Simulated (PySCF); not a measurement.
# CH2ClFO2 (SMILES OC(O)(F)Cl): levels of theory compared

Aim: a comparison of 5 runs (HF/3-21G, B3LYP/6-31G*, PBE/def2-SVP, TPSS/def2-TZVP, MP2/6-311G**) of CH2ClFO2. Input form: a Python script.

The calculation is run with PySCF 2.14.0.

## (1) Starting point

CH2ClFO2 has 7 atoms, charge 0, and is taken as a singlet. SMILES: `OC(O)(F)Cl`. The shape is that of a PBE0-D4/def2-TZVP optimisation. This is one conformer, not always the lowest.

Bond lengths: O1–C2 1.362 Å, C2–O3 1.361 Å, C2–F4 1.344 Å, C2–Cl5 1.788 Å, O1–H6 0.963 Å, O3–H7 0.966 Å. Angles: O1–C2–O3 114.2°, O1–C2–F4 105.3°, O1–C2–Cl5 112.0°, O3–C2–F4 110.8°, O3–C2–Cl5 106.1°, F4–C2–Cl5 108.3°, C2–O1–H6 108.2°, C2–O3–H7 107.0°.

## (2) Energy and gradient at HF/3-21G (run 1)

The input, calc.py:

```python
# OC(O)(F)Cl
import pyscf.grad
from pyscf import gto, scf

mol = gto.M(
    atom='''
O     -1.014300     0.070500     0.637700
C     -0.053000    -0.102500    -0.311200
O      1.217700    -0.108700     0.177100
F     -0.343500    -1.273800    -0.902000
Cl    -0.100800     1.181500    -1.554500
H     -0.894100     0.941300     1.031900
H      1.249300    -0.776200     0.875200
''',
    basis='3-21g',
    verbose=4,
    spin=0,
    max_memory=1860,
)

mf = scf.RHF(mol)
mf.conv_tol = 1e-10
mf.kernel()
if not mf.converged:
    mf = mf.newton().run(mf.mo_coeff, mf.mo_occ)

e_final = mf.e_tot
print('Final energy', e_final)
grad = mf.Gradients().kernel()
mf.analyze()
```

Run with:

```bash
OMP_NUM_THREADS=1 python calc.py
```

Output:

```text
PySCF version 2.14.0

[... 63 lines left out ...]
converged SCF energy = -743.890281273142
[... 19 lines left out ...]
Two-electron Coulomb Energy =          593.567196287483966
[... 7 lines left out ...]
MO #5   energy= -11.468886876556   occ= 2
[... 5 lines left out ...]
MO #11  energy= -1.49140701779898  occ= 2
[... 5 lines left out ...]
MO #17  energy= -0.750833588848095 occ= 2
[... 5 lines left out ...]
MO #23  energy= -0.519390687796458 occ= 2
[... 5 lines left out ...]
MO #29  energy= 0.387560192368304  occ= 0
[... 5 lines left out ...]
MO #35  energy= 0.806530752663703  occ= 0
[... 5 lines left out ...]
MO #41  energy= 1.69381185751119   occ= 0
[... 5 lines left out ...]
MO #47  energy= 2.14832312854677   occ= 0
[... 5 lines left out ...]
MO #53  energy= 4.26324685107791   occ= 0
[... 24 lines left out ...]
pop of  2 O 2py           1.71711
pop of  2 O 2pz           1.61047
pop of  2 O 3px           0.00168
pop of  2 O 3py           0.00171
pop of  2 O 3pz           0.00201
pop of  3 F 1s            1.99984
pop of  3 F 2s            1.84608
pop of  3 F 3s            0.00304
pop of  3 F 2px           1.93184
pop of  3 F 2py           1.62197
pop of  3 F 2pz           1.87342
pop of  3 F 3px           0.00100
pop of  3 F 3py           0.00109
pop of  3 F 3pz           0.00096
pop of  4 Cl 1s           2.00000
pop of  4 Cl 2s           1.99987
pop of  4 Cl 3s           1.89206
pop of  4 Cl 4s           0.00711
pop of  4 Cl 2px          1.99996
pop of  4 Cl 2py          1.99991
pop of  4 Cl 2pz          1.99990
pop of  4 Cl 3px          1.97387
pop of  4 Cl 3py          1.59191
pop of  4 Cl 3pz          1.62182
pop of  4 Cl 4px          0.00131
pop of  4 Cl 4py          0.00506
pop of  4 Cl 4pz          0.00445
pop of  5 H 1s            0.65832
pop of  5 H 2s            0.01335
pop of  6 H 1s            0.66308
pop of  6 H 2s            0.01343
 ** Mulliken atomic charges  **
charge of    0O =     -0.47185
charge of    1C =      0.67083
charge of    2O =     -0.47434
charge of    3F =     -0.27925
charge of    4Cl =     -0.09721
charge of    5H =      0.32834
charge of    6H =      0.32349
Dipole moment(X, Y, Z, Debye):  0.48483,  0.45148,  3.10323
```

It took 2.9 s on 1 thread of Intel Xeon at 2.70GHz, shared host; peak memory 0.13 GiB.

## (3) Energy and gradient at B3LYP/6-31G(d) (spherical functions) (run 2)

The input, input.xyz:

```xyz
7

O     -1.014300     0.070500     0.637700
C     -0.053000    -0.102500    -0.311200
O      1.217700    -0.108700     0.177100
F     -0.343500    -1.273800    -0.902000
Cl    -0.100800     1.181500    -1.554500
H     -0.894100     0.941300     1.031900
H      1.249300    -0.776200     0.875200
```

The input, run.py:

```python
# OC(O)(F)Cl
import pyscf.grad
from pyscf import gto, dft

system = gto.Mole()
system.atom = 'input.xyz'
system.max_memory = 1860
system.verbose = 4
system.charge = 0
system.basis = '6-31g*'
system.build()

ks = dft.RKS(system, xc='b3lyp')
ks.conv_tol = 1e-10
ks.grids.level = 5
ks.kernel()
if not ks.converged:
    ks = ks.newton().run(ks.mo_coeff, ks.mo_occ)

etot = ks.e_tot
print('E(%s) = %.9f' % ('B3LYP', etot))
grad = ks.Gradients().kernel()
ks.analyze()
```

Run with:

```bash
OMP_NUM_THREADS=1 python run.py
```

Output:

```text
PySCF version 2.14.0

[... 97 lines left out ...]
Two-electron Energy =                  533.395924712117676
[... 9 lines left out ...]
MO #6   energy= -9.46137758994868  occ= 2
[... 7 lines left out ...]
MO #14  energy= -0.681516177302476 occ= 2
[... 7 lines left out ...]
MO #22  energy= -0.363084797955181 occ= 2
[... 7 lines left out ...]
MO #30  energy= 0.234912703513127  occ= 0
[... 7 lines left out ...]
MO #38  energy= 0.583627512121261  occ= 0
[... 7 lines left out ...]
MO #46  energy= 0.952525282412085  occ= 0
[... 7 lines left out ...]
MO #54  energy= 1.29373702472778   occ= 0
[... 7 lines left out ...]
MO #62  energy= 1.83334782175585   occ= 0
[... 7 lines left out ...]
MO #70  energy= 2.23962381664812   occ= 0
[... 7 lines left out ...]
MO #78  energy= 3.04137906076401   occ= 0
[... 49 lines left out ...]
pop of  3 F 2pz           1.86110
pop of  3 F 3px           0.00208
pop of  3 F 3py           0.00145
pop of  3 F 3pz           0.00184
pop of  3 F 3dxy          0.00193
pop of  3 F 3dyz          0.00314
pop of  3 F 3dz^2         0.00124
pop of  3 F 3dxz          0.00061
pop of  3 F 3dx2-y2       0.00272
pop of  4 Cl 1s           2.00000
pop of  4 Cl 2s           1.99985
pop of  4 Cl 3s           1.89048
pop of  4 Cl 4s           0.00592
pop of  4 Cl 2px          1.99996
pop of  4 Cl 2py          1.99993
pop of  4 Cl 2pz          1.99993
pop of  4 Cl 3px          1.96722
pop of  4 Cl 3py          1.59128
pop of  4 Cl 3pz          1.62293
pop of  4 Cl 4px          0.00179
pop of  4 Cl 4py          0.00607
pop of  4 Cl 4pz          0.00504
pop of  4 Cl 3dxy         0.00063
pop of  4 Cl 3dyz         0.00607
pop of  4 Cl 3dz^2        0.00172
pop of  4 Cl 3dxz         0.00074
pop of  4 Cl 3dx2-y2      0.00203
pop of  5 H 1s            0.64254
pop of  5 H 2s            0.01663
pop of  6 H 1s            0.64853
pop of  6 H 2s            0.01701
 ** Mulliken atomic charges  **
charge of    0O =     -0.46433
charge of    1C =      0.62614
charge of    2O =     -0.46979
charge of    3F =     -0.26575
charge of    4Cl =     -0.10157
charge of    5H =      0.34083
charge of    6H =      0.33446
Dipole moment(X, Y, Z, Debye):  0.37927,  0.22920,  2.64538
```

Run time: 32 s. Hardware: 1 thread of Intel Xeon at 2.70GHz, shared host; peak memory 0.77 GiB.

Runs 3 to 4 aren't shown in full; the table further down has their settings and results.

## (4) Energy and gradient at MP2/6-311G(d,p) (run 5)

The input, calc.py:

```python
# OC(O)(F)Cl
import pyscf.grad
from pyscf import gto, mp

mol = gto.M(
    atom='''
O     -1.916749     0.133226     1.205078
C     -0.100155    -0.193697    -0.588083
O      2.301120    -0.205413     0.334670
F     -0.649121    -2.407133    -1.704533
Cl    -0.190484     2.232711    -2.937579
H     -1.689604     1.778799     1.950008
H      2.360835    -1.466805     1.653888
''',
    basis='6-311g**',
    verbose=4,
    unit='bohr',
    spin=0,
    max_memory=1860,
)

mf = mol.RHF()
mf.conv_tol = 1e-10
mf.kernel()
if not mf.converged:
    mf = mf.newton().run(mf.mo_coeff, mf.mo_occ)

pt = mp.MP2(mf, frozen=9).run()
energy = pt.e_tot
print(f'total energy: {energy:.8f} hartree')
grad = pt.Gradients().kernel()
mf.analyze()
```

Run with:

```bash
OMP_NUM_THREADS=1 python calc.py
```

Output:

```text
PySCF version 2.14.0

[... 89 lines left out ...]
DFT Exchange-Correlation Energy =      -60.099280339296797
[... 11 lines left out ...]
MO #10  energy= -1.67345949682492  occ= 2
[... 9 lines left out ...]
MO #20  energy= -0.641551772512783 occ= 2
[... 9 lines left out ...]
MO #30  energy= 0.382435484175745  occ= 0
[... 9 lines left out ...]
MO #40  energy= 0.702561371019091  occ= 0
[... 9 lines left out ...]
MO #50  energy= 1.18214036918986   occ= 0
[... 9 lines left out ...]
MO #60  energy= 1.67400597238527   occ= 0
[... 9 lines left out ...]
MO #70  energy= 2.48940859466393   occ= 0
[... 9 lines left out ...]
MO #80  energy= 3.46069404508347   occ= 0
[... 9 lines left out ...]
MO #90  energy= 4.46794648500175   occ= 0
[... 9 lines left out ...]
MO #100 energy= 6.78386078923387   occ= 0
[... 9 lines left out ...]
MO #110 energy= 219.053553870753   occ= 0
[... 81 lines left out ...]
pop of  4 Cl 2py          1.99999
pop of  4 Cl 2pz          1.99999
pop of  4 Cl 3px          1.97321
pop of  4 Cl 3py          1.59721
pop of  4 Cl 3pz          1.62907
pop of  4 Cl 4px          0.00213
pop of  4 Cl 4py          0.00513
pop of  4 Cl 4pz          0.00410
pop of  4 Cl 5px          0.00002
pop of  4 Cl 5py          0.00007
pop of  4 Cl 5pz          0.00010
pop of  4 Cl 6px          0.00010
pop of  4 Cl 6py          0.00020
pop of  4 Cl 6pz          0.00014
pop of  4 Cl 3dxy         0.00041
pop of  4 Cl 3dyz         0.00854
pop of  4 Cl 3dz^2        0.00151
pop of  4 Cl 3dxz         0.00047
pop of  4 Cl 3dx2-y2      0.00248
pop of  5 H 1s            0.62053
pop of  5 H 2s            0.01145
pop of  5 H 3s            0.00640
pop of  5 H 2px           0.00136
pop of  5 H 2py           0.00191
pop of  5 H 2pz           0.00175
pop of  6 H 1s            0.62515
pop of  6 H 2s            0.01185
pop of  6 H 3s            0.00636
pop of  6 H 2px           0.00120
pop of  6 H 2py           0.00176
pop of  6 H 2pz           0.00195
 ** Mulliken atomic charges  **
charge of    0O =     -0.51610
charge of    1C =      0.75349
charge of    2O =     -0.51979
charge of    3F =     -0.31723
charge of    4Cl =     -0.10869
charge of    5H =      0.35659
charge of    6H =      0.35173
Dipole moment(X, Y, Z, Debye):  0.44681,  0.51368,  2.78712
```

Run time: 41 s. Hardware: 1 thread of Intel Xeon at 2.70GHz, shared host; peak memory 1.2 GiB.

## (5) Overview of the runs

| run | level | integration grid | frozen core orbitals | energy (Eh) | dipole moment (D) of the reference | HOMO energy (eV) | LUMO energy (eV) | wall time |
| --- | --- | --- | --- | --- | --- | --- | --- | --- |
| 1 | HF/3-21G | – | – | -743.890281 | 3.17 | -12.88 | 5.00 | 2.9 s |
| 2 | B3LYP/6-31G* (spherical functions) | 5 | – | -749.771725 | 2.68 | -8.48 | 0.43 | 32 s |
| 3 | PBE/def2-SVP | 5 | – | -748.958323 | 2.58 | -7.08 | 0.00 | 28 s |
| 4 | TPSS/def2-TZVP | 5 | – | -749.988367 | 2.54 | -7.54 | -0.56 | 3.2 min |
| 5 | MP2/6-311G** | – | 9 | -748.666374 | 2.87 | -12.78 | 3.65 | 41 s |

## (6) Outcome

| quantity | value |
| --- | --- |
| run 5: total energy | -748.66637 Eh |
| run 5: dipole moment (Hartree–Fock density) | 2.87 D |
| run 5: HOMO energy (Hartree–Fock orbitals) | -12.78 eV |
| run 5: LUMO energy (Hartree–Fock orbitals) | 3.65 eV |
| run 5: HOMO–LUMO gap (Hartree–Fock orbitals) | 16.43 eV |
| run 5: correlation energy (9 core orbitals frozen) | -882.4 mEh |
| run 5: largest force on an atom | 0.396 eV/Å |

Over runs 1, 2, 3, 4 the dipole moment (its size) runs from 2.54 D (TPSS/def2-TZVP) to 3.17 D (HF/3-21G). The two ends differ in method and basis. Over runs 1, 2, 3, 4 the HOMO–LUMO gap runs from 6.98 eV (TPSS/def2-TZVP) to 17.87 eV (HF/3-21G). Totals of different functionals can't be ranked against each other. All runs together took 4.9 min, the longest 3.2 min.
